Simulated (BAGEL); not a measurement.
# PBE0/cc-pVTZ (density fitting with qzvpp-jkfit) run of CS2 (carbon disulfide)

Aim: the energy change on altering one bond length of CS2 (carbon disulfide) at PBE0/cc-pVTZ (density fitting with qzvpp-jkfit), from 2 runs. 

Program for the calculation: BAGEL 1.2.2.

### Step 1. The structure to begin with

CS2 has 3 atoms, charge 0, and is taken as a singlet. SMILES: `S=C=S`. Geometry: relaxed at PBE0-D4/def2-TZVP.

Bond lengths: S1–C2 1.548 Å, C2–S3 1.548 Å. Angles: S1–C2–S3 180.0°.

### Step 2. The energy at PBE0/cc-pVTZ (density fitting with qzvpp-jkfit)

Contents of job.json:

```json
{ "bagel" : [

{
  "title" : "molecule",
  "basis" : "cc-pvtz.json",
  "df_basis" : "qzvpp-jkfit",
  "angstrom" : true,
  "geometry" : [
    { "atom" : "S", "xyz" : [    1.357000,   -0.156000,    0.729100 ] },
    { "atom" : "C", "xyz" : [    0.000000,    0.000000,    0.000000 ] },
    { "atom" : "S", "xyz" : [   -1.357000,    0.156000,   -0.729100 ] }
  ]
},
{
  "title" : "ks",
  "xc_func" : "pbe0"
},
{
  "title" : "print",
  "file" : "orbitals.molden",
  "orbitals" : true
}

]}
```

The basis set cc-pVTZ is read from a file made from the Basis Set Exchange's data (not shown).

The run is started by

```bash
BAGEL_NUM_THREADS=1 BAGEL job.json > job.out
```

The program printed:

```text
* using 1 threads per process

  ===============================================================
  ===============================================================

  *** Geometry ***

  { "atom" : "S", "xyz" : [      2.564358,     -0.294797,      1.377799 ] },
  { "atom" : "C", "xyz" : [      0.000000,      0.000000,      0.000000 ] },
  { "atom" : "S", "xyz" : [     -2.564358,      0.294797,     -1.377799 ] },

  Number of auxiliary basis functions:      331

  Since a DF basis is specified, we compute 2- and 3-index integrals:
    o Being stored without compression. Storage requirement is 0.025 GB

  Number of basis functions:       98
  Number of electrons      :       38

    * METHOD: MOLECULE                             0.12

  *** Kohn-Sham DFT ***

    * Removing 3750 points whose weight is below 1.00e-10
    * Grid points: 40968

  === Nuclear Repulsion ===
   109.3662733863

       - DIIS with orbital gradients will be used.

  === KS iteration (pbe0 / cc-pvtz.json) ===
      0       -801.37505944          0.09992410           0.21
      1       -819.24890128          0.15337623           0.16
      2       -824.37767256          0.12365777           0.14
      3       -833.68518069          0.03963942           0.14
      4       -834.08941509          0.01956196           0.14
      5       -834.20751638          0.00251210           0.14
      6       -834.21045117          0.00244451           0.15
      7       -834.21216505          0.00061748           0.15
      8       -834.21230999          0.00002464           0.16
      9       -834.21231030          0.00000333           0.15
     10       -834.21231030          0.00000111           0.16
     11       -834.21231030          0.00000002           0.16
     12       -834.21231030          0.00000000           0.15
    * SCF iteration converged.

    * Permanent dipole moment:
           (    0.000000,    -0.000000,     0.000000) a.u.

    * METHOD: KS                                   2.28

    * METHOD: PRINT                                0.02

  ===============================================================
```

It took 2.7 s on 1 thread of Intel Xeon Platinum 8488C (Sapphire Rapids), shared host; peak memory 0.22 GiB.

### Step 3. The distorted shape, same level

Contents of dft.json:

```json
{ "bagel": [

{
  "title": "molecule",
  "basis": "cc-pvtz.json",
  "df_basis": "qzvpp-jkfit",
  "angstrom": true,
  "geometry": [
    { "atom": "S", "xyz": [       1.560553,      -0.179400,       0.838467 ] },
    { "atom": "C", "xyz": [       0.000000,       0.000000,       0.000000 ] },
    { "atom": "S", "xyz": [      -1.357000,       0.156000,      -0.729100 ] }
  ]
},

{
  "title": "ks",
  "xc_func": "pbe0"
},

{
  "title": "print",
  "file": "orbitals.molden",
  "orbitals": true
}

]}
```

The basis set cc-pVTZ is read from a file made from the Basis Set Exchange's data (not shown).

The run is started by

```bash
BAGEL_NUM_THREADS=1 BAGEL dft.json > dft.out
```

The program printed:

```text
* using 1 threads per process

  ===============================================================
  ===============================================================

  *** Geometry ***

  { "atom" : "S", "xyz" : [      2.949018,     -0.339017,      1.584473 ] },
  { "atom" : "C", "xyz" : [      0.000000,      0.000000,      0.000000 ] },
  { "atom" : "S", "xyz" : [     -2.564358,      0.294797,     -1.377799 ] },

  Number of auxiliary basis functions:      331

  Since a DF basis is specified, we compute 2- and 3-index integrals:
    o Being stored without compression. Storage requirement is 0.025 GB

  Number of basis functions:       98
  Number of electrons      :       38

    * METHOD: MOLECULE                             0.14

  *** Kohn-Sham DFT ***

    * Removing 3550 points whose weight is below 1.00e-10
    * Grid points: 41168

  === Nuclear Repulsion ===
   102.0345406380

       - DIIS with orbital gradients will be used.

  === KS iteration (pbe0 / cc-pvtz.json) ===
      0       -800.96796005          0.08995457           0.25
      1       -815.77838214          0.15574066           0.22
      2       -823.13093372          0.12077243           0.16
      3       -833.52567260          0.04084450           0.15
      4       -833.68336434          0.03093776           0.15
      5       -833.99268320          0.01790881           0.15
      6       -834.16598409          0.00491300           0.15
      7       -834.17908357          0.00110196           0.14
      8       -834.17932698          0.00075761           0.15
      9       -834.17952930          0.00009587           0.14
     10       -834.17953200          0.00002533           0.14
     11       -834.17953232          0.00000522           0.15
     12       -834.17953233          0.00000079           0.15
     13       -834.17953233          0.00000034           0.14
     14       -834.17953233          0.00000015           0.19
     15       -834.17953233          0.00000005           0.17
     16       -834.17953233          0.00000004           0.18
     17       -834.17953233          0.00000001           0.15
    * SCF iteration converged.

    * Permanent dipole moment:
           (    0.479738,    -0.055152,     0.257756) a.u.

    * METHOD: KS                                   3.24

    * METHOD: PRINT                                0.03

  ===============================================================
```

Run time: 3.9 s. Hardware: 1 thread of Intel Xeon Platinum 8488C (Sapphire Rapids), shared host; peak memory 0.22 GiB.

### Step 4. Outcome

At PBE0/cc-pVTZ (density fitting with qzvpp-jkfit):

```
                                                         quantity          value
                                        first shape: total energy  -834.21231 Eh
                                       first shape: dipole moment         0.00 D
                                         first shape: HOMO energy       -7.84 eV
                                         first shape: LUMO energy       -1.93 eV
                                       first shape: HOMO–LUMO gap        5.91 eV
                                    distorted shape: total energy  -834.17953 Eh
                                   distorted shape: dipole moment         1.39 D
                                     distorted shape: HOMO energy       -7.72 eV
                                     distorted shape: LUMO energy       -2.51 eV
                                   distorted shape: HOMO–LUMO gap        5.21 eV
energy change with the S1–C2 bond stretched from 1.548 to 1.781 Å       0.892 eV
```

With the S1–C2 bond stretched from 1.548 to 1.781 Å the energy rises by 0.89 eV (20.6 kcal/mol).
